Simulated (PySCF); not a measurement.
Molecule: Isothiocyanic Acid, CHNS.

Geometry:
```csv
atom,x (Å),y (Å),z (Å)
N1,-0.788,-0.231,-0.150
C2,0.378,-0.051,-0.379
S3,1.896,0.067,-0.768
H4,-1.486,0.215,0.425
```

Spin–spin couplings on one PBE0-D3(BJ)/def2-SVP geometry, PySCF, gas phase, non-relativistic, equivalent pairs averaged; isotopes ¹⁵N, ¹H, ¹³C, ³³S; basis pcJ-1.

Q: How do the couplings (Hz) change with the functional? Times are CPU seconds on 1 thread of an Arm Neoverse V1, shared host; the GGAs took longer than the global hybrids here, which isn't the general rule, and the cause wasn't traced.

A: 
```
functional  functions  ¹J(N1,H4)  ¹J(N1,C2)  ¹J(C2,S3)  ²J(C2,H4)  ²J(N1,S3)  ³J(S3,H4)  core-s
        HF         95     -127.7      -67.7      -42.0       14.3      -12.9        5.1     1.3
       LDA         95      -97.7      -33.1      -31.3       23.1       -1.1        2.1     2.2
       PBE         95     -106.7      -35.7      -32.0       24.8       -0.8        2.0     3.2
       KT2         95     -115.2      -26.4      -29.0       24.6       -1.2        2.8     3.3
     B3LYP         95     -113.0      -39.0      -32.9       24.5       -2.6        2.9     3.1
      PBE0         95     -108.5      -38.2      -33.1       23.7       -2.3        2.7     2.8
     B97-2         95     -105.6      -38.3      -24.5       23.1       -3.6        3.8     2.8
 BHandHLYP         95     -118.3      -44.9      -35.1       23.6       -5.1        3.9       3
 CAM-B3LYP         95     -112.7      -39.4      -37.7       25.0       -3.5        2.9     3.6
```
